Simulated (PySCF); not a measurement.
# C₂H₅B: core binding energies at several levels of theory

Aim: compute the core binding energies of C₂H₅B (`BC=C`) at several levels, and see how far they spread and what each costs.

The runs use PySCF 2.14.0, with density-fitted response routines of our own; the level of theory stands in each step. All values are computed, except where a source is named. Atoms are numbered from 0 throughout.

### 1 Starting geometry

8 atoms, charge 0, multiplicity 1; geometry from: GFN2-xTB. The atoms were then displaced at random by about 0.01 Å, so the start is not that level's minimum.

Bonds of the start (Å): B0–C1 1.56, C1–C2 1.35, B0–H3 1.16, B0–H4 1.19, C1–H5 1.08, C2–H6 1.08, C2–H7 1.04.

### 2 Optimising the geometry at PBE0-D3(BJ)/def2-SVP

Job settings and geometry (Å):

```
{"job": {"xc": "PBE0", "basis": "def2-SVP", "d3": "d3bj", "grid": 1, "shake": 0.01, "kind": "geom"}, "charge": 0, "multiplicity": 1}
B      1.327150     0.011220     0.116100
C     -0.148620    -0.496560     0.084390
C     -1.228770     0.281640    -0.132200
H      2.234070    -0.692430     0.291900
H      1.507130     1.169830    -0.064650
H     -0.336780    -1.544660     0.241190
H     -1.094770     1.342970    -0.287600
H     -2.204270    -0.091160    -0.146120
```

On the command line:

```bash
$ OMP_NUM_THREADS=1 python probes_run.py task.json out
```

The driver reads the jobs from task.json and runs them one after another.

The program printed:

```text
step   0  E = -103.80138074  max force = 0.045116
step   1  E = -103.80556089  max force = 0.011032
step   2  E = -103.80588178  max force = 0.002013
step   3  E = -103.80592321  max force = 0.002411
step   4  E = -103.80595378  max force = 0.000753
step   5  E = -103.80596059  max force = 0.000125
optimisation converged
```

Run time: 5.9 s. Hardware: 1 thread of Arm Neoverse V1, shared host; peak memory 0.29 GiB.

Step by step:

| step | energy from step 0 (eV) | largest force component (eV/Å) |
| --- | --- | --- |
| 0 | 0.0000 | 2.3200 |
| 1 | -0.1137 | 0.5673 |
| 2 | -0.1225 | 0.1035 |
| 3 | -0.1236 | 0.1240 |
| 4 | -0.1244 | 0.0387 |
| 5 | -0.1246 | 0.0064 |

Distances of close pairs at the start and the end, largest changes first:

| bond | before (Å) | after (Å) | change (Å) |
| --- | --- | --- | --- |
| C2–H7 | 1.044 | 1.097 | +0.052 |
| B0–H3 | 1.161 | 1.210 | +0.049 |
| B0–H4 | 1.186 | 1.212 | +0.025 |
| C1–H5 | 1.076 | 1.097 | +0.021 |
| B0–C1 | 1.561 | 1.542 | -0.019 |
| C2–H6 | 1.081 | 1.096 | +0.015 |
| C1–C2 | 1.349 | 1.347 | -0.002 |

The end geometry stands in the next job.

| at the end point | value |
| --- | --- |
| point group (found at 0.08 Å tolerance) | Cs |
| rotational constants (GHz, main isotopes) | 47.942, 10.114, 8.352 |
| dipole moment (D) | 1.39 |

### 3 Core-electron binding energies: SCAN, X2C

Job settings and geometry (Å):

```
{"job": {"kind": "xps"}, "charge": 0, "multiplicity": 1}
B      1.239421     0.026824    -0.138870
C     -0.186073    -0.546888    -0.015551
C     -1.262353     0.259040    -0.092256
H      2.222176    -0.672322    -0.044090
H      1.377903     1.214444    -0.334274
H     -0.361038    -1.617902     0.146455
H     -1.144581     1.336674    -0.253296
H     -2.291024    -0.109310     0.001005
```

With the program's defaults for keys left out, this is: delta-SCF UKS SCAN, pcX-2 on the ionised atom, pcseg-1 elsewhere, spin-free X2C.

The program printed:

```text
ground state, core basis on atom 0 (B), 98 functions
  cycle   1  E = -103.94938461  |g| = 3.30e-01
  cycle   2  E = -103.92203774  |g| = 4.43e-01
  cycle   3  E = -103.97909696  |g| = 1.18e-01
  cycle   4  E = -103.98300455  |g| = 3.12e-02
  cycle   5  E = -103.98329545  |g| = 8.73e-03
  cycle   6  E = -103.98332076  |g| = 2.28e-03
  cycle   7  E = -103.98332179  |g| = 2.88e-04
  E(ground) = -103.98807250 Eh
hole in B 1s of atom 0
  cycle   1  E = -96.37737461  |g| = 1.15e+00
  cycle   2  E = -95.12575441  |g| = 1.73e+00
  cycle   3  E = -96.59345133  |g| = 5.29e-01
  cycle   4  E = -96.73204007  |g| = 2.89e-01
  cycle   5  E = -96.78518172  |g| = 7.87e-02
  cycle   6  E = -96.78856447  |g| = 4.32e-02
  cycle   7  E = -96.78992610  |g| = 1.77e-02
  cycle   8  E = -96.79041346  |g| = 1.17e-02
  cycle   9  E = -96.79077185  |g| = 1.11e-02
  cycle  10  E = -96.79096090  |g| = 6.78e-03
  cycle  11  E = -96.79106747  |g| = 2.26e-03
  cycle  12  E = -96.79107553  |g| = 1.12e-03
  cycle  13  E = -96.79107850  |g| = 6.97e-04
  cycle  14  E = -96.79107855  |g| = 4.75e-04
  E(ion) = -96.79538982 Eh   <S^2> = 1.0005   hole on atom = 1.000   binding energy = 195.723 eV
ground state, core basis on atom 1 (C), 98 functions
  cycle   1  E = -103.99293723  |g| = 5.81e-02
  cycle   2  E = -103.99251989  |g| = 4.21e-02
  cycle   3  E = -103.99239472  |g| = 4.65e-02
  cycle   4  E = -103.99304483  |g| = 1.97e-03
  cycle   5  E = -103.99304554  |g| = 4.74e-04
  E(ground) = -103.99635373 Eh
hole in C 1s of atom 1
  cycle   1  E = -92.75221673  |g| = 1.50e+00
  cycle   2  E = -92.09042933  |g| = 1.80e+00
  cycle   3  E = -93.21517535  |g| = 4.77e-01
  cycle   4  E = -93.28177210  |g| = 2.58e-01
  cycle   5  E = -93.31935739  |g| = 4.65e-02
  cycle   6  E = -93.32039220  |g| = 7.39e-03
  cycle   7  E = -93.32045099  |g| = 3.81e-03
  cycle   8  E = -93.32047192  |g| = 2.13e-03
  cycle   9  E = -93.32048299  |g| = 9.90e-04
  cycle  10  E = -93.32048565  |g| = 3.24e-04
  E(ion) = -93.32265406 Eh   <S^2> = 0.7887   hole on atom = 1.000   binding energy = 290.446 eV
ground state, core basis on atom 2 (C), 98 functions
  cycle   1  E = -103.99284607  |g| = 6.05e-02
  cycle   2  E = -103.99214445  |g| = 5.64e-02
  cycle   3  E = -103.99249179  |g| = 4.26e-02
  cycle   4  E = -103.99301851  |g| = 4.91e-03
  cycle   5  E = -103.99302708  |g| = 6.50e-04
  cycle   6  E = -103.99302714  |g| = 1.59e-04
  E(ground) = -103.99600926 Eh
hole in C 1s of atom 2
  cycle   1  E = -92.71733643  |g| = 1.50e+00
  cycle   2  E = -91.02663650  |g| = 2.06e+00
  cycle   3  E = -93.07374145  |g| = 5.93e-01
  cycle   4  E = -93.28589982  |g| = 1.24e-01
  cycle   5  E = -93.29229311  |g| = 6.67e-02
  cycle   6  E = -93.29393789  |g| = 3.52e-02
  cycle   7  E = -93.29459877  |g| = 9.32e-03
  cycle   8  E = -93.29471567  |g| = 4.65e-03
  cycle   9  E = -93.29478751  |g| = 3.16e-03
  cycle  10  E = -93.29482904  |g| = 2.12e-03
  cycle  11  E = -93.29484590  |g| = 9.33e-04
  cycle  12  E = -93.29484688  |g| = 2.19e-04
  E(ion) = -93.29716973 Eh   <S^2> = 0.8346   hole on atom = 1.000   binding energy = 291.130 eV
```

Wall time 7.2 s (1 thread of Arm Neoverse V1, shared host); peak memory 0.33 GiB.

The holes in one table. −ε is the ground-state orbital energy:

| hole | stands for | environment | ΔSCF (eV) | −ε (eV) | ⟨S²⟩ |
| --- | --- | --- | --- | --- | --- |
| B1s on B0 | B0 | boron bonded to C, 2 H | 195.72 (doubtful) | 180.1 | 1.000 |
| C1s on C1 | C1 | alkene CH | 290.45 | 273.5 | 0.789 |
| C1s on C2 | C2 | terminal =CH2 carbon | 291.13 | 274.5 | 0.835 |

Doubtful: the ion did not converge, its hole moved, or its ⟨S²⟩ is well above 0.75. Rows just under that mark are hardly safer.

### 4 Core-electron binding energies: B3LYP, X2C

Settings changed since step 3:

```diff
@@ -1,2 +1,2 @@
-{"job": {"kind": "xps"}, "charge": 0, "multiplicity": 1}
+{"job": {"kind": "xps", "xc": "B3LYP"}, "charge": 0, "multiplicity": 1}
 B      1.239421     0.026824    -0.138870
```

Method: delta-SCF UKS B3LYP, pcX-2 on the ionised atom, pcseg-1 elsewhere, spin-free X2C.

The program printed:

```text
ground state, core basis on atom 0 (B), 98 functions
  cycle   1  E = -104.03990834  |g| = 2.71e-01
  cycle   2  E = -104.02789648  |g| = 3.43e-01
  cycle   3  E = -104.06088058  |g| = 7.71e-02
  cycle   4  E = -104.06234422  |g| = 2.45e-02
  cycle   5  E = -104.06250830  |g| = 5.37e-03
  cycle   6  E = -104.06251807  |g| = 8.33e-04
  cycle   7  E = -104.06251864  |g| = 7.77e-05
  E(ground) = -104.06274299 Eh
hole in B 1s of atom 0
  cycle   1  E = -96.44184273  |g| = 1.15e+00
  cycle   2  E = -95.35958124  |g| = 1.67e+00
  cycle   3  E = -96.69594582  |g| = 4.96e-01
  cycle   4  E = -96.83121311  |g| = 2.02e-01
  cycle   5  E = -96.85515314  |g| = 4.39e-02
  cycle   6  E = -96.85604905  |g| = 2.58e-02
  cycle   7  E = -96.85651395  |g| = 5.54e-03
  cycle   8  E = -96.85666322  |g| = 4.04e-03
  cycle   9  E = -96.85682328  |g| = 2.56e-03
  cycle  10  E = -96.85685060  |g| = 1.16e-03
  cycle  11  E = -96.85685200  |g| = 3.66e-04
  E(ion) = -96.85702312 Eh   <S^2> = 0.8332   hole on atom = 1.000   binding energy = 196.078 eV
ground state, core basis on atom 1 (C), 98 functions
  cycle   1  E = -104.06999111  |g| = 4.24e-02
  cycle   2  E = -104.06993074  |g| = 2.10e-02
  cycle   3  E = -104.06991877  |g| = 2.20e-02
  cycle   4  E = -104.07004382  |g| = 3.70e-03
  cycle   5  E = -104.07004812  |g| = 2.83e-04
  E(ground) = -104.07010111 Eh
hole in C 1s of atom 1
  cycle   1  E = -92.83314397  |g| = 1.51e+00
  cycle   2  E = -92.26616839  |g| = 1.77e+00
  cycle   3  E = -93.32834072  |g| = 3.79e-01
  cycle   4  E = -93.37386743  |g| = 1.89e-01
  cycle   5  E = -93.39247135  |g| = 2.52e-02
  cycle   6  E = -93.39281888  |g| = 4.01e-03
  cycle   7  E = -93.39285012  |g| = 2.16e-03
  cycle   8  E = -93.39286388  |g| = 1.12e-03
  cycle   9  E = -93.39286864  |g| = 4.24e-04
  E(ion) = -93.39291473 Eh   <S^2> = 0.7697   hole on atom = 1.000   binding energy = 290.541 eV
ground state, core basis on atom 2 (C), 98 functions
  cycle   1  E = -104.07013628  |g| = 4.36e-02
  cycle   2  E = -104.06996263  |g| = 3.05e-02
  cycle   3  E = -104.07002553  |g| = 2.58e-02
  cycle   4  E = -104.07020791  |g| = 1.23e-03
  cycle   5  E = -104.07020818  |g| = 2.21e-04
  E(ground) = -104.07016431 Eh
hole in C 1s of atom 2
  cycle   1  E = -92.79874144  |g| = 1.51e+00
  cycle   2  E = -92.18167525  |g| = 1.80e+00
  cycle   3  E = -93.29526967  |g| = 3.93e-01
  cycle   4  E = -93.34226429  |g| = 2.15e-01
  cycle   5  E = -93.36654538  |g| = 2.32e-02
  cycle   6  E = -93.36688124  |g| = 5.07e-03
  cycle   7  E = -93.36694698  |g| = 2.92e-03
  cycle   8  E = -93.36698491  |g| = 1.70e-03
  cycle   9  E = -93.36699472  |g| = 6.66e-04
  cycle  10  E = -93.36699550  |g| = 1.34e-04
  E(ion) = -93.36696046 Eh   <S^2> = 0.7822   hole on atom = 1.000   binding energy = 291.249 eV
```

Wall time 6.1 s (1 thread of Arm Neoverse V1, shared host); peak memory 0.37 GiB.

Binding energies by hole, beside the orbital energy of the ground state; the difference holds orbital relaxation and, for a density functional, its self-interaction error:

| hole | stands for | environment | ΔSCF (eV) | −ε (eV) | ⟨S²⟩ |
| --- | --- | --- | --- | --- | --- |
| B1s on B0 | B0 | boron bonded to C, 2 H | 196.08 | 183.7 | 0.833 |
| C1s on C1 | C1 | alkene CH | 290.54 | 276.9 | 0.770 |
| C1s on C2 | C2 | terminal =CH2 carbon | 291.25 | 277.8 | 0.782 |

### 5 Core-electron binding energies: PBE0, X2C

Settings changed since step 4:

```diff
@@ -1,2 +1,2 @@
-{"job": {"kind": "xps", "xc": "B3LYP"}, "charge": 0, "multiplicity": 1}
+{"job": {"kind": "xps", "xc": "PBE0"}, "charge": 0, "multiplicity": 1}
 B      1.239421     0.026824    -0.138870
```

Level: delta-SCF UKS PBE0, pcX-2 on the ionised atom, pcseg-1 elsewhere, spin-free X2C.

The program printed:

```text
ground state, core basis on atom 0 (B), 98 functions
  cycle   1  E = -103.88877258  |g| = 2.42e-01
  cycle   2  E = -103.88198726  |g| = 2.94e-01
  cycle   3  E = -103.90581951  |g| = 6.43e-02
  cycle   4  E = -103.90682511  |g| = 2.06e-02
  cycle   5  E = -103.90694139  |g| = 4.06e-03
  cycle   6  E = -103.90694712  |g| = 6.44e-04
  cycle   7  E = -103.90694738  |g| = 8.34e-05
  E(ground) = -103.90717215 Eh
hole in B 1s of atom 0
  cycle   1  E = -96.31111195  |g| = 1.15e+00
  cycle   2  E = -95.37878391  |g| = 1.57e+00
  cycle   3  E = -96.57236997  |g| = 4.85e-01
  cycle   4  E = -96.70734376  |g| = 1.69e-01
  cycle   5  E = -96.72399370  |g| = 3.83e-02
  cycle   6  E = -96.72487490  |g| = 2.24e-02
  cycle   7  E = -96.72537401  |g| = 8.55e-03
  cycle   8  E = -96.72575803  |g| = 7.06e-03
  cycle   9  E = -96.72625755  |g| = 5.55e-03
  cycle  10  E = -96.72628640  |g| = 1.82e-03
  cycle  11  E = -96.72628797  |g| = 8.35e-04
  cycle  12  E = -96.72628924  |g| = 1.51e-04
  E(ion) = -96.72645976 Eh   <S^2> = 0.9181   hole on atom = 1.000   binding energy = 195.397 eV
ground state, core basis on atom 1 (C), 98 functions
  cycle   1  E = -103.91525831  |g| = 5.79e-02
  cycle   2  E = -103.91524260  |g| = 1.46e-02
  cycle   3  E = -103.91521279  |g| = 1.82e-02
  cycle   4  E = -103.91529497  |g| = 2.79e-03
  cycle   5  E = -103.91529708  |g| = 1.40e-04
  E(ground) = -103.91535189 Eh
hole in C 1s of atom 1
  cycle   1  E = -92.69848620  |g| = 1.51e+00
  cycle   2  E = -92.26064531  |g| = 1.66e+00
  cycle   3  E = -93.20122986  |g| = 3.58e-01
  cycle   4  E = -93.24446501  |g| = 1.61e-01
  cycle   5  E = -93.25778825  |g| = 2.18e-02
  cycle   6  E = -93.25807998  |g| = 4.63e-03
  cycle   7  E = -93.25813579  |g| = 2.75e-03
  cycle   8  E = -93.25816515  |g| = 1.42e-03
  cycle   9  E = -93.25817279  |g| = 5.39e-04
  cycle  10  E = -93.25817333  |g| = 1.22e-04
  E(ion) = -93.25822030 Eh   <S^2> = 0.7795   hole on atom = 1.000   binding energy = 289.995 eV
ground state, core basis on atom 2 (C), 98 functions
  cycle   1  E = -103.91499826  |g| = 5.94e-02
  cycle   2  E = -103.91484575  |g| = 2.95e-02
  cycle   3  E = -103.91479675  |g| = 3.22e-02
  cycle   4  E = -103.91507553  |g| = 7.75e-04
  cycle   5  E = -103.91507562  |g| = 1.47e-04
  E(ground) = -103.91505873 Eh
hole in C 1s of atom 2
  cycle   1  E = -92.66452899  |g| = 1.51e+00
  cycle   2  E = -92.17951101  |g| = 1.69e+00
  cycle   3  E = -93.16605432  |g| = 3.77e-01
  cycle   4  E = -93.21375236  |g| = 1.89e-01
  cycle   5  E = -93.23240224  |g| = 2.12e-02
  cycle   6  E = -93.23275107  |g| = 6.18e-03
  cycle   7  E = -93.23287488  |g| = 3.97e-03
  cycle   8  E = -93.23296601  |g| = 2.37e-03
  cycle   9  E = -93.23298489  |g| = 8.49e-04
  cycle  10  E = -93.23298583  |g| = 1.60e-04
  E(ion) = -93.23297386 Eh   <S^2> = 0.8007   hole on atom = 1.000   binding energy = 290.674 eV
```

It took 5.9 s on 1 thread of Arm Neoverse V1, shared host; peak memory 0.37 GiB.

Binding energies by hole, beside the orbital energy of the ground state; the difference holds orbital relaxation and, for a density functional, its self-interaction error:

| hole | stands for | environment | ΔSCF (eV) | −ε (eV) | ⟨S²⟩ |
| --- | --- | --- | --- | --- | --- |
| B1s on B0 | B0 | boron bonded to C, 2 H | 195.40 (doubtful) | 184.6 | 0.918 |
| C1s on C1 | C1 | alkene CH | 290.00 | 278.2 | 0.779 |
| C1s on C2 | C2 | terminal =CH2 carbon | 290.67 | 279.2 | 0.801 |

Doubtful: the ion did not converge, its hole moved, or its ⟨S²⟩ is well above 0.75.

### 6 Core-electron binding energies: PBE, X2C

Settings changed since step 5:

```diff
@@ -1,2 +1,2 @@
-{"job": {"kind": "xps", "xc": "PBE0"}, "charge": 0, "multiplicity": 1}
+{"job": {"kind": "xps", "xc": "PBE"}, "charge": 0, "multiplicity": 1}
 B      1.239421     0.026824    -0.138870
```

Level: delta-SCF UKS PBE, pcX-2 on the ionised atom, pcseg-1 elsewhere, spin-free X2C.

The program printed:

```text
ground state, core basis on atom 0 (B), 98 functions
  cycle   1  E = -103.84894940  |g| = 3.46e-01
  cycle   2  E = -103.79160192  |g| = 5.53e-01
  cycle   3  E = -103.87926804  |g| = 1.69e-01
  cycle   4  E = -103.88738677  |g| = 3.29e-02
  cycle   5  E = -103.88767667  |g| = 1.22e-02
  cycle   6  E = -103.88772973  |g| = 1.74e-03
  cycle   7  E = -103.88773111  |g| = 2.02e-04
  E(ground) = -103.88801670 Eh
hole in B 1s of atom 0
  cycle   1  E = -96.30291953  |g| = 1.16e+00
  cycle   2  E = -94.77099908  |g| = 1.89e+00
  cycle   3  E = -96.50443460  |g| = 5.64e-01
  cycle   4  E = -96.62712868  |g| = 3.75e-01
  cycle   5  E = -96.71573596  |g| = 9.19e-02
  cycle   6  E = -96.71920052  |g| = 6.26e-02
  cycle   7  E = -96.72154816  |g| = 1.46e-02
  cycle   8  E = -96.72176783  |g| = 3.86e-03
  cycle   9  E = -96.72180560  |g| = 3.86e-03
  cycle  10  E = -96.72182481  |g| = 3.53e-04
  E(ion) = -96.72203990 Eh   <S^2> = 0.8534   hole on atom = 1.000   binding energy = 194.996 eV
ground state, core basis on atom 1 (C), 98 functions
  cycle   1  E = -103.89549805  |g| = 7.26e-02
  cycle   2  E = -103.89525795  |g| = 3.35e-02
  cycle   3  E = -103.89457999  |g| = 5.88e-02
  cycle   4  E = -103.89554349  |g| = 9.72e-03
  cycle   5  E = -103.89557089  |g| = 7.22e-04
  cycle   6  E = -103.89557049  |g| = 1.72e-04
  E(ground) = -103.89563807 Eh
hole in C 1s of atom 1
  cycle   1  E = -92.68899433  |g| = 1.52e+00
  cycle   2  E = -91.71540172  |g| = 2.03e+00
  cycle   3  E = -93.11663151  |g| = 5.29e-01
  cycle   4  E = -93.18537702  |g| = 3.29e-01
  cycle   5  E = -93.24650542  |g| = 5.83e-02
  cycle   6  E = -93.24826512  |g| = 9.43e-03
  cycle   7  E = -93.24831364  |g| = 2.71e-03
  cycle   8  E = -93.24831993  |g| = 8.21e-04
  cycle   9  E = -93.24832092  |g| = 3.21e-04
  E(ion) = -93.24837950 Eh   <S^2> = 0.7700   hole on atom = 1.000   binding energy = 289.727 eV
ground state, core basis on atom 2 (C), 98 functions
  cycle   1  E = -103.89544915  |g| = 7.43e-02
  cycle   2  E = -103.89460170  |g| = 5.86e-02
  cycle   3  E = -103.89396223  |g| = 7.43e-02
  cycle   4  E = -103.89557641  |g| = 2.36e-03
  cycle   5  E = -103.89557807  |g| = 3.77e-04
  E(ground) = -103.89553669 Eh
hole in C 1s of atom 2
  cycle   1  E = -92.65794865  |g| = 1.52e+00
  cycle   2  E = -90.59401411  |g| = 2.25e+00
  cycle   3  E = -92.96052913  |g| = 6.50e-01
  cycle   4  E = -93.20972542  |g| = 1.66e-01
  cycle   5  E = -93.21922653  |g| = 1.05e-01
  cycle   6  E = -93.22303296  |g| = 5.71e-02
  cycle   7  E = -93.22476732  |g| = 5.20e-03
  cycle   8  E = -93.22478801  |g| = 1.48e-03
  cycle   9  E = -93.22479098  |g| = 6.15e-04
  cycle  10  E = -93.22479229  |g| = 1.65e-04
  E(ion) = -93.22476324 Eh   <S^2> = 0.7800   hole on atom = 1.000   binding energy = 290.367 eV
```

Wall time 4.1 s (1 thread of Arm Neoverse V1, shared host); peak memory 0.37 GiB.

Binding energies by hole, beside the orbital energy of the ground state; the difference holds orbital relaxation and, for a density functional, its self-interaction error:

| hole | stands for | environment | ΔSCF (eV) | −ε (eV) | ⟨S²⟩ |
| --- | --- | --- | --- | --- | --- |
| B1s on B0 | B0 | boron bonded to C, 2 H | 195.00 (doubtful) | 177.0 | 0.853 |
| C1s on C1 | C1 | alkene CH | 289.73 | 269.1 | 0.770 |
| C1s on C2 | C2 | terminal =CH2 carbon | 290.37 | 269.9 | 0.780 |

Doubtful: the ion did not converge, its hole moved, or its ⟨S²⟩ is well above 0.75.

(Continued in part 2 of 2.)
